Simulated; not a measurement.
**CH2BN− (SMILES [BH2-]C#N): levels of theory compared**

Wanted: a comparison of 6 runs (U-r2SCAN/STO-3G, U-revPBE/STO-3G, UB3LYP/STO-3G, UBHLYP/STO-3G, UBCCD(T)/STO-3G, UCCSDTQ/STO-3G) of CH2BN−. 

Program for the calculation: unnamed code.

2 further runs of the same task are left out: 1 that didn't finish, 1 set aside as unsound or not needed.

## 1. Starting point

CH2BN−: 5 atoms, total charge -1, spin state doublet. As SMILES, `[BH2-]C#N`. The C2–B1 distance was set to 2.196 Å, away from the relaxed value.

Bond lengths: C2–N3 1.188 Å, B1–H4 1.209 Å, B1–H5 1.209 Å. Angles: H4–B1–H5 118.3°. A long bond or contact: B1–C2 2.196 Å.

## 2. A single-point energy at U-r2SCAN/STO-3G (run 1)

input.yaml reads:

```yaml
crystal:
  periodic: [false, false, false]
  atoms:
    - {symbol: B, position_ang: [-1.088944, 0.457414, -0.560239]}
    - {symbol: C, position_ang: [0.740110, -0.310900, 0.381160]}
    - {symbol: N, position_ang: [1.729380, -0.727540, 0.890010]}
    - {symbol: H, position_ang: [-1.499064, -0.015626, -1.594749]}
    - {symbol: H, position_ang: [-1.710524, 1.364964, -0.057579]}
basis:
  gaussian:
    orbitals: STO-3G
total_charge: -1
magnetization:
  spin_polarized: true
  initial_magnetization: 1
hamiltonian:
  xc: r2scan
accuracy: high
```

The run is started by

```sh
$ dft run input.yaml --threads 1 --pin off --max-ram 2610MiB --events-out events.jsonl --progress --plain --runs-dir runs
```

The program printed:

```text
Warning: RAYON_NUM_THREADS=1 ignored (pool sized by the plan → 1); use --threads N
Functional definition: r2SCAN
  name "r2SCAN"
  parameter k0 = 0.174
  parameter k1 = 0.065
  parameter a1 = 4.9479
  exchange = r2scan_x(k0 = k0, k1 = k1, a1 = a1)
  correlation = r2scan_c
286 factors; integrals over basis functions are off by at most 2.4e-8 eV
mean field evaluation 1: about -3185.8607 eV, gradient 1.1e1 eV
mean field evaluation 2: about -3183.2037 eV, gradient 2.6e1 eV
mean field evaluation 4: about -3186.8295 eV, gradient 1.5e0 eV
mean field evaluation 8: about -3186.7391 eV, gradient 2.6e-2 eV
mean field evaluation 16: about -3186.7391 eV, gradient 1.2e-5 eV
mean field -3186.73908769 eV, -117.1105014232 hartree, gradient 4.3e-8 eV, S^2 0.763464; 0 other end points of the search recorded, 0 dependent functions left out
reference -3186.73908836 eV, -117.1105014480 hartree; 11, 10 occupied and 6, 7 virtual orbitals, 286 factors
Total energy: -3186.73908836 eV, -117.1105014480 hartree
```

Wall time 4.2 s (1 thread of Arm Neoverse V1, shared host); peak memory 0.2 GiB.

## 3. The energy at U-revPBE/STO-3G (run 2)

input.yaml: that of step 2 with these lines changed.

```diff
@@ -5,3 +5,3 @@
     - {symbol: C, position_ang: [0.740110, -0.310900, 0.381160]}
-    - {symbol: N, position_ang: [1.729380, -0.727540, 0.890010]}
+    - {symbol: "N", position_ang: [1.729380, -0.727540, 0.890010]}
     - {symbol: H, position_ang: [-1.499064, -0.015626, -1.594749]}
@@ -16,3 +16,3 @@
 hamiltonian:
-  xc: r2scan
+  xc: {name: revPBE}
 accuracy: high
```

The run is started by

```sh
$ dft run input.yaml --threads 1 --pin off --max-ram 2610MiB --events-out events.jsonl --progress --plain --runs-dir runs
```

The program printed:

```text
Warning: RAYON_NUM_THREADS=1 ignored (pool sized by the plan → 1); use --threads N
Functional definition: revPBE
  name "revPBE"
  parameter kappa = 1.245
  parameter beta = 0.06672455060314922
  exchange = pbe_x(kappa = kappa, mu = beta*pi^2/3)
  correlation = pbe_c(beta = beta)
286 factors; integrals over basis functions are off by at most 2.4e-8 eV
mean field evaluation 1: about -3186.9566 eV, gradient 1.1e1 eV
mean field evaluation 2: about -3183.2015 eV, gradient 2.7e1 eV
mean field evaluation 4: about -3187.9540 eV, gradient 2.7e0 eV
mean field evaluation 8: about -3187.9003 eV, gradient 2.1e-2 eV
mean field evaluation 16: about -3187.9003 eV, gradient 3.7e-6 eV
mean field -3187.90029974 eV, -117.1531751790 hartree, gradient 5.4e-8 eV, S^2 0.758603; 0 other end points of the search recorded, 0 dependent functions left out
reference -3187.90030175 eV, -117.1531752529 hartree; 11, 10 occupied and 6, 7 virtual orbitals, 286 factors
Total energy: -3187.90030175 eV, -117.1531752529 hartree
```

It took 1.6 s on 1 thread of Arm Neoverse V1, shared host; peak memory 0.12 GiB.

Runs 3 to 5 aren't shown in full; the table further down has their settings and results.

## 4. The energy at UCCSDTQ/STO-3G (run 6)

input.yaml: that of step 3 with these lines changed.

```diff
@@ -15,4 +15,7 @@
   initial_magnetization: 1
-hamiltonian:
-  xc: {name: revPBE}
+correlation:
+  method: ccsdtq
+  frozen_orbitals: {B: 1, C: 1, H: 0, "N": 1}
 accuracy: high
+scf:
+  omitted_lower_state_checks: [cluster_reference, increment]
```

The run is started by

```sh
$ dft run input.yaml --threads 1 --pin off --max-ram 2610MiB --events-out events.jsonl --progress --plain --runs-dir runs
```

The program printed:

```text
Warning: RAYON_NUM_THREADS=1 ignored (pool sized by the plan → 1); use --threads N
[... 13 lines left out ...]
3 core orbitals not correlated: weight in the atoms' cores, before any rotation towards them, 1.000 or more for the frozen orbitals, at most 0.000 for the correlated occupied ones
[... 35 lines left out ...]
Total energy: -3173.39920684 eV, -116.6202698441 hartree
Checks for a lower state left out: cluster_reference, increment
```

It took 72 s on 1 thread of Arm Neoverse V1, shared host; peak memory 0.41 GiB.

## 5. Overview of the runs

| run | level | frozen core orbitals | energy (Eh) | ⟨S²⟩ | wall time |
| --- | --- | --- | --- | --- | --- |
| 1 | U-r2SCAN/STO-3G | – | -117.110501 | 0.763 | 4.2 s |
| 2 | U-revPBE/STO-3G | – | -117.153175 | 0.759 | 1.6 s |
| 3 | UB3LYP/STO-3G | – | -117.167516 | 0.758 | 1.6 s |
| 4 | UBHLYP/STO-3G | – | -117.087143 | 0.760 | 1.7 s |
| 5 | UBCCD(T)/STO-3G | 3 | -116.618021 | 0.967 | 0.36 s |
| 6 | UCCSDTQ/STO-3G | 3 | -116.620270 | 0.967 | 72 s |

## 6. Summary of results

| quantity | value |
| --- | --- |
| run 6: total energy | -116.62027 Eh |
| run 6: correlation energy (3 core orbitals frozen) | -207.4 mEh |
| run 6: ⟨S²⟩ of the reference determinant | 0.967 |
| run 6: T1 diagnostic | 0.044 |

Totals of different functionals can't be ranked against each other. In runs 1, 2, 3, 4, 5, 6 the basis is minimal, so the values are rough. Spin contamination of the reference: run 5 ⟨S²⟩ = 0.97, run 6 ⟨S²⟩ = 0.97. All runs together took 82 s, the longest 72 s.
